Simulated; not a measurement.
Input file:

```yaml
crystal:
  periodic: [false, false, false]
  atoms:
    - {symbol: Si, position_ang: [0.000000, 0.000000, 0.000000]}
    - {symbol: F, position_ang: [0.000000, 0.000000, 5.350000]}
basis:
  gaussian: {orbitals: 6-31G}
total_charge: 1
magnetization: {spin_polarized: false, initial_magnetization: 2}
hamiltonian: {xc: {name: r2SCAN}}
correlation: {method: CCSDT(Q), electrons: all, diis_vectors: 2}
```

```sh
$ dft run in.yaml --threads 1 --pin off --events-out ev --progress --plain --max-ram 2393MiB
```

(1) One thing in this input was set wrong on purpose, beside settings that are merely unusual. What is the gravest fault, and what does the program do?

Results:

(1) A method name that the input doesn't accept. How the run ends: refused.
```
Error: YAML parse error: error: line 11 column 23: unknown variant `CCSDT(Q)`, expected one of mp2, rpa, ccsd, ccsd_t, bccd, bccd_t, ccsdt, ccsdt_q, ccsdt_q_b, ccsdtq, fci, sc_nevpt2, fic_nevpt4_sd, fic_mrcisd_q, fic_mrcisd_q_relaxed
  --> <input>:11:23
   |
 9 | magnetization: {spin_polarized: false, initial_magnetization: 2}
10 | hamiltonian: {xc: {name: r2SCAN}}
11 | correlation: {method: CCSDT(Q), electrons: all, diis_vectors: 2}
   |                       ^ unknown variant `CCSDT(Q)`, expected one of mp2, rpa, ccsd, ccsd_t, bccd, bccd_t, ccsdt, ccsdt_q, ccsdt_q_b, ccsdtq, fci, sc_nevpt2, fic_nevpt4_sd, fic_mrcisd_q, fic_mrcisd_q_relaxed
```

Time and hardware: the CCSD(T)/6-31G run behind this (2 atoms in its input) lasted 0.03 s of wall time on one thread of Arm Neoverse V2. The host was shared with other jobs. The program was a development build.
